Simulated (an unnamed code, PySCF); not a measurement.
Potential energy curve for SMILES CC, singlet. The C1–C5 bond (C1 also carries H, H, H; C5 carries H, H, H) is varied alone, starting from the PBE0/def2-TZVP optimised geometry.

Methods: UHF/cc-pVDZ (PySCF); RHF/cc-pVDZ (PySCF); UKS-B3LYP = unrestricted B3LYP/cc-pVDZ run with PySCF; RKS-B3LYP = restricted B3LYP/cc-pVDZ in PySCF; UKS-PBE0 = unrestricted PBE0/cc-pVDZ run with PySCF; RKS-PBE0 = restricted PBE0/cc-pVDZ (PySCF); UKS-M06-2X = unrestricted M06-2X/cc-pVDZ (PySCF); RKS-M06-2X = PySCF with restricted M06-2X/cc-pVDZ; UKS-PBE = unrestricted PBE/cc-pVDZ run with the unnamed code; RKS-PBE = restricted PBE/cc-pVDZ run with the unnamed code; UKS-B3LYP/6-31G* = unrestricted B3LYP/6-31G*, spherical d (PySCF); RKS-B3LYP/6-31G* = restricted B3LYP/6-31G*, spherical d (PySCF).

Scanned distances (Å): 1.20, 1.30, 1.36, 1.42, 1.46, 1.52, 1.57, 1.59, 1.67, 1.75, 1.87, 2.05, 2.30, 2.52, 2.75, 3.04, 3.36, 3.70, 4.10, 4.59, 5.35.

Where does the unrestricted solution first break spin symmetry (<S²> of 0.01 or more)?

UHF: between 2.05 and 2.30 Å; UKS-B3LYP: between 2.52 and 2.75 Å; UKS-PBE0: between 2.30 and 2.52 Å; UKS-M06-2X: between 2.52 and 2.75 Å; UKS-PBE: between 2.52 and 2.75 Å; UKS-B3LYP/6-31G*: between 2.52 and 2.75 Å.

| R / Å | <S²> UHF | E(RHF) − E(UHF) / eV | <S²> UKS-B3LYP | E(RKS-B3LYP) − E(UKS-B3LYP) / eV | <S²> UKS-PBE0 | E(RKS-PBE0) − E(UKS-PBE0) / eV | <S²> UKS-M06-2X | E(RKS-M06-2X) − E(UKS-M06-2X) / eV | <S²> UKS-PBE | E(RKS-PBE) − E(UKS-PBE) / eV | <S²> UKS-B3LYP/6-31G* | E(RKS-B3LYP/6-31G*) − E(UKS-B3LYP/6-31G*) / eV |
|---|---|---|---|---|---|---|---|---|---|---|---|---|
| 1.20 | 0.00 | 0.000 | 0.00 | 0.000 | 0.00 | 0.000 | 0.00 | 0.000 | 0.00 | 0.000 | 0.00 | 0.000 |
| 1.30 | 0.00 | 0.000 | 0.00 | 0.000 | 0.00 | 0.000 | 0.00 | 0.000 | 0.00 | 0.000 | 0.00 | 0.000 |
| 1.36 | 0.00 | 0.000 | 0.00 | 0.000 | 0.00 | 0.000 | 0.00 | 0.000 | 0.00 | 0.000 | 0.00 | 0.000 |
| 1.42 | 0.00 | 0.000 | 0.00 | 0.000 | 0.00 | 0.000 | 0.00 | 0.000 | 0.00 | 0.000 | 0.00 | 0.000 |
| 1.46 | 0.00 | 0.000 | 0.00 | 0.000 | 0.00 | 0.000 | 0.00 | 0.000 | 0.00 | 0.000 | 0.00 | 0.000 |
| 1.52 | 0.00 | 0.000 | 0.00 | 0.000 | 0.00 | 0.000 | 0.00 | 0.000 | 0.00 | 0.000 | 0.00 | 0.000 |
| 1.57 | 0.00 | 0.000 | 0.00 | 0.000 | 0.00 | 0.000 | 0.00 | 0.000 | 0.00 | 0.000 | 0.00 | 0.000 |
| 1.59 | 0.00 | 0.000 | 0.00 | 0.000 | 0.00 | 0.000 | 0.00 | 0.000 | 0.00 | 0.000 | 0.00 | 0.000 |
| 1.67 | 0.00 | 0.000 | 0.00 | 0.000 | 0.00 | 0.000 | 0.00 | 0.000 | 0.00 | 0.000 | 0.00 | 0.000 |
| 1.75 | 0.00 | 0.000 | 0.00 | 0.000 | 0.00 | 0.000 | 0.00 | 0.000 | 0.00 | 0.000 | 0.00 | 0.000 |
| 1.87 | 0.00 | 0.000 | 0.00 | 0.000 | 0.00 | 0.000 | 0.00 | 0.000 | 0.00 | 0.000 | 0.00 | 0.000 |
| 2.05 | 0.00 | 0.000 | 0.00 | 0.000 | 0.00 | 0.000 | 0.00 | 0.000 | 0.00 | 0.000 | 0.00 | 0.000 |
| 2.30 | 0.47 | 0.276 | 0.00 | 0.000 | 0.00 | 0.000 | 0.00 | 0.000 | 0.00 | 0.000 | 0.00 | 0.000 |
| 2.52 | 0.73 | 0.903 | 0.00 | 0.000 | 0.12 | 0.008 | 0.00 | 0.000 | 0.00 | 0.000 | 0.00 | 0.000 |
| 2.75 | 0.87 | 1.639 | 0.45 | 0.129 | 0.56 | 0.228 | 0.68 | 0.269 | 0.09 | 0.002 | 0.46 | 0.142 |
| 3.04 | 0.95 | 2.517 | 0.75 | 0.485 | 0.81 | 0.669 | 0.87 | 0.860 | 0.60 | 0.179 | 0.76 | 0.514 |
| 3.36 | 0.99 | 3.355 | 0.90 | 0.900 | 0.93 | 1.149 | 0.95 | 1.451 | 0.84 | 0.476 | 0.90 | 0.946 |
| 3.70 | 1.01 | 4.094 | 0.96 | 1.275 | 0.98 | 1.570 | 0.98 | 1.949 | 0.94 | 0.762 | 0.97 | 1.341 |
| 4.10 | 1.01 | 4.788 | 0.99 | 1.612 | 1.00 | 1.941 | 1.00 | 2.378 | 0.98 | 1.014 | 0.00 | — |
| 4.59 | 1.01 | 5.407 | 1.00 | 1.889 | 1.00 | 2.243 | 1.00 | 2.729 | 1.00 | 1.214 | 0.00 | — |
| 5.35 | 1.01 | 5.968 | 1.00 | 2.113 | 1.01 | 2.489 | 1.01 | 3.062 | 1.01 | 1.363 | 0.00 | — |

Dashes: no converged value, or the column stops at the first point that the program doubted or that broke a chosen test of continuity, which isn't proof of a fault.
